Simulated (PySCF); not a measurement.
# [BH3]− (SMILES [BH3-]): UCCSDT/6-31G

What is the vertical ionisation energy of [BH3]− at UCCSDT/6-31G? Input form: a Python script.

The results are computed with PySCF 2.14.0.

### 1 Starting point

[BH3]−: 4 atoms, total charge -1, spin state doublet. SMILES: `[BH3-]`. The shape is that of a GFN2-xTB optimisation.

Bond lengths: B1–H2 1.254 Å, B1–H3 1.254 Å, B1–H4 1.254 Å. Angles: H2–B1–H3 111.5°, H2–B1–H4 111.5°, H3–B1–H4 111.5°.

### 2 A single-point energy at UCCSDT/6-31G

Input file input.py:

```python
from pyscf import gto, cc

mol = gto.M(
    atom=[
    ('B', (0.150430, -0.037330, -0.233800)),
    ('H', (0.917080, 0.452560, 0.628490)),
    ('H', (-0.279230, -1.161080, 0.118390)),
    ('H', (-0.788270, 0.745860, -0.513080)),
],
    max_memory=1860,
    charge=-1,
    verbose=3,
    basis='6-31g',
    spin=1,
)

mf = mol.UHF()
mf.conv_tol = 1e-10
mf.kernel()
if not mf.converged:
    mf = mf.newton().run(mf.mo_coeff, mf.mo_occ)

mycc = cc.CCSDT(mf, frozen=1)
mycc.kernel()
energy = mycc.e_tot
print('E = %.10f Eh' % energy)
```

Run with:

```console
$ OMP_NUM_THREADS=1 python input.py
```

Output:

```text
converged SCF energy = -26.3190005226933  <S^2> = 0.75941353  2S+1 = 2.0093915
_make_eris_incore_UCCSDT

WARN: A large `blksize_v_aaa` is being used, which may cause large memory consumption
      for storing contraction intermediates. If memory is sufficient, consider using
      `pyscf.cc.uccsdt_highm.UCCSDT` instead.

WARN: A large `blksize_v_aab` is being used, which may cause large memory consumption
      for storing contraction intermediates. If memory is sufficient, consider using
      `pyscf.cc.uccsdt_highm.UCCSDT` instead.

UCCSDT converged
E(UCCSDT) = -26.39969242492633   E_corr = -0.08069190223303083
E_corr(same-spin) = -0.00867559060614004
E_corr(oppo-spin) = -0.0720163116268908
E = -26.3996924249 Eh
```

Run time: 1.5 s. Hardware: 1 thread of Arm Neoverse V1, shared host; peak memory 0.12 GiB.

### 3 Singlet neutral BH3 at the same level

Input file mol.xyz:

```xyz
4

B      0.150430    -0.037330    -0.233800
H      0.917080     0.452560     0.628490
H     -0.279230    -1.161080     0.118390
H     -0.788270     0.745860    -0.513080
```

Input file input.py:

```python
from pyscf import gto, scf, cc

mol = gto.M(
    atom='mol.xyz',
    max_memory=1860,
    basis='6-31g',
    verbose=4,
    charge=0,
)

myscf = scf.RHF(mol)
myscf.conv_tol = 1e-10
myscf.kernel()
if not myscf.converged:
    myscf = myscf.newton().run(myscf.mo_coeff, myscf.mo_occ)

mycc = cc.CCSDT(myscf, frozen=1)
mycc.kernel()
energy = mycc.e_tot
print(f'total energy: {energy:.8f} hartree')
```

Run with:

```console
$ OMP_NUM_THREADS=1 python input.py
```

Output:

```text
PySCF version 2.14.0

[INPUT] num. atoms = 4
[INPUT] num. electrons = 8
[INPUT] charge = 0
[INPUT] spin (= nelec alpha-beta = 2S) = 0
[INPUT] symmetry False subgroup None
[INPUT] Mole.unit = angstrom
[INPUT] Symbol           X                Y                Z      unit          X                Y                Z       unit  Magmom
[INPUT]  1 B      0.150430000000  -0.037330000000  -0.233800000000 AA    0.284271500918  -0.070543476230  -0.441817967923 Bohr   0.0
[INPUT]  2 H      0.917080000000   0.452560000000   0.628490000000 AA    1.733030034316   0.855214454933   1.187673972028 Bohr   0.0
[INPUT]  3 H     -0.279230000000  -1.161080000000   0.118390000000 AA   -0.527668225762  -2.194123208710   0.223724675887 Bohr   0.0
[INPUT]  4 H     -0.788270000000   0.745860000000  -0.513080000000 AA   -1.489614412211   1.409471127268  -0.969580679992 Bohr   0.0

nuclear repulsion = 7.09735120721783
number of shells = 11
number of NR pGTOs = 34
number of NR cGTOs = 15
basis = 6-31g
ecp = {}

******** <class 'pyscf.scf.hf.RHF'> ********
method = RHF
initial guess = minao
damping factor = 0
level_shift factor = 0
DIIS = <class 'pyscf.scf.diis.CDIIS'>
diis_start_cycle = 1
diis_space = 8
diis_damp = 0
SCF conv_tol = 1e-10
SCF conv_tol_grad = None
SCF max_cycles = 50
direct_scf = True
direct_scf_tol = 1e-13
Set gradient conv threshold to 1e-05
Initial guess from minao.
init E= -26.017281346359
  HOMO = -0.344833470300404  LUMO = -0.0373970675031656  gap/eV = 8.36577
cycle= 1 E= -26.3243872692375  delta_E= -0.307  |g|= 0.175  |ddm|= 1.28
  HOMO = -0.486720984326792  LUMO = 0.027276371729708  gap/eV = 13.98658
cycle= 2 E= -26.3398951852294  delta_E= -0.0155  |g|= 0.0445  |ddm|= 0.245
  HOMO = -0.468225599568422  LUMO = 0.0577114847307592  gap/eV = 14.31148
cycle= 3 E= -26.3409490012197  delta_E= -0.00105  |g|= 0.0118  |ddm|= 0.0594
  HOMO = -0.471576605477077  LUMO = 0.0544024346989966  gap/eV = 14.31262
cycle= 4 E= -26.3410549168524  delta_E= -0.000106  |g|= 0.0014  |ddm|= 0.0262
  HOMO = -0.471485538463167  LUMO = 0.0543978576372801  gap/eV = 14.31002
cycle= 5 E= -26.3410566328133  delta_E= -1.72e-06  |g|= 0.000178  |ddm|= 0.00412
  HOMO = -0.471476256303043  LUMO = 0.0544209824760653  gap/eV = 14.31039
cycle= 6 E= -26.3410566568246  delta_E= -2.4e-08  |g|= 1.21e-05  |ddm|= 0.00059
  HOMO = -0.471470735486089  LUMO = 0.0544200778219823  gap/eV = 14.31022
cycle= 7 E= -26.3410566569137  delta_E= -8.91e-11  |g|= 8.83e-07  |ddm|= 3.27e-05
  HOMO = -0.471471162251442  LUMO = 0.0544201733046612  gap/eV = 14.31023
Extra cycle  E= -26.3410566569141  delta_E= -3.91e-13  |g|= 2.12e-07  |ddm|= 2.12e-06
converged SCF energy = -26.3410566569141

******** <class 'pyscf.cc.rccsdt.RCCSDT'> ********
RCCSDT nocc = 3, nmo = 14
Allocating only the i<=j<=k part of the T3 amplitude in memory
frozen orbitals 1
max_cycle = 50
conv_tol = 1e-07
conv_tol_normt = 1e-06
diis with the T3 amplitude
diis_space = 6
diis_start_cycle = 0
diis_start_energy_diff = 1e+09
einsum_backend: numpy
_make_eris_incore_RCCSDT
blksize  3    blksize_oovv  3    blksize_oooo  3    blksize_vvvv  1

WARN: A large `blksize` is being used, which may cause large memory consumption
      for storing contraction intermediates. If memory is sufficient, consider using
      `pyscf.cc.rccsdt_highm.RCCSDT` instead.

WARN: A large `blksize_oovv` is being used, which may cause large memory consumption
      for storing contraction intermediates. If memory is sufficient, consider using
      `pyscf.cc.rccsdt_highm.RCCSDT` instead.

WARN: A large `blksize_oooo` is being used, which may cause large memory consumption
      for storing contraction intermediates. If memory is sufficient, consider using
      `pyscf.cc.rccsdt_highm.RCCSDT` instead.

Approximate memory usage estimate
    T3 memory                 104 KB
    R3 memory                 104 KB
    Symmetrized T3 memory     125 KB
    ERIs memory               300 KB
    T1-ERIs memory            300 KB
    Intermediates memory      300 KB
    Block workspace           562 KB
    T3 einsum buffer          562 KB
Init t2, MP2 energy = -26.399097732520  E_corr(MP2) -0.058041075606
Init E_corr(RCCSDT) = -0.0580410756059553
cycle =  1  E_corr(RCCSDT) = -0.071397415144  dE = -1.335633953837e-02  norm(d tamps) = 4.38114268e-02
cycle =  2  E_corr(RCCSDT) = -0.075758479540  dE = -4.361064396047e-03  norm(d tamps) = 1.73161661e-02
cycle =  3  E_corr(RCCSDT) = -0.078570082975  dE = -2.811603434293e-03  norm(d tamps) = 7.79815810e-03
cycle =  4  E_corr(RCCSDT) = -0.078552376835  dE =  1.770613935762e-05  norm(d tamps) = 1.32712397e-03
cycle =  5  E_corr(RCCSDT) = -0.078550337881  dE =  2.038954765013e-06  norm(d tamps) = 2.91674611e-04
cycle =  6  E_corr(RCCSDT) = -0.078551911066  dE = -1.573185729811e-06  norm(d tamps) = 6.55807036e-05
cycle =  7  E_corr(RCCSDT) = -0.078551442329  dE =  4.687377163637e-07  norm(d tamps) = 1.95665259e-05
cycle =  8  E_corr(RCCSDT) = -0.078551540036  dE = -9.770704054168e-08  norm(d tamps) = 4.48855834e-06
cycle =  9  E_corr(RCCSDT) = -0.078551517051  dE =  2.298429553627e-08  norm(d tamps) = 1.16752210e-06
cycle = 10  E_corr(RCCSDT) = -0.078551499848  dE =  1.720355478907e-08  norm(d tamps) = 2.26898272e-07
RCCSDT converged
E(RCCSDT) = -26.41960815676183   E_corr = -0.07855149984775082
E_corr(same-spin) = -0.00557998584307168
E_corr(oppo-spin) = -0.0729715140046791
total energy: -26.41960816 hartree
```

Run time: 0.76 s. Hardware: 1 thread of Arm Neoverse V1, shared host; peak memory 0.11 GiB.

### 4 Results

At UCCSDT/6-31G, 1 core orbital frozen:

| quantity | value |
| --- | --- |
| doublet [BH3]−: total energy | -26.39969 Eh |
| doublet [BH3]−: HOMO energy (Hartree–Fock orbitals) (highest over α and β) | -0.33 eV |
| doublet [BH3]−: LUMO energy (Hartree–Fock orbitals) (lowest over α and β) | 11.39 eV |
| doublet [BH3]−: correlation energy (1 core orbital frozen) | -80.7 mEh |
| doublet [BH3]−: ⟨S²⟩ of the reference determinant | 0.759 |
| doublet [BH3]−: T1 diagnostic | 0.007 |
| singlet neutral BH3: total energy | -26.41961 Eh |
| singlet neutral BH3: dipole moment (Hartree–Fock density) | 0.95 D |
| singlet neutral BH3: HOMO energy (Hartree–Fock orbitals) | -12.83 eV |
| singlet neutral BH3: LUMO energy (Hartree–Fock orbitals) | 1.48 eV |
| singlet neutral BH3: HOMO–LUMO gap (Hartree–Fock orbitals) | 14.31 eV |
| singlet neutral BH3: correlation energy (1 core orbital frozen) | -78.6 mEh |
| singlet neutral BH3: T1 diagnostic | 0.006 |
| vertical ionisation energy (to the singlet neutral) | -0.542 eV |

What this shows: The species is unbound against losing an electron at this level, by 0.54 eV (−52.3 kJ/mol); missing correlation or diffuse functions can give that sign where the real anion is bound. 
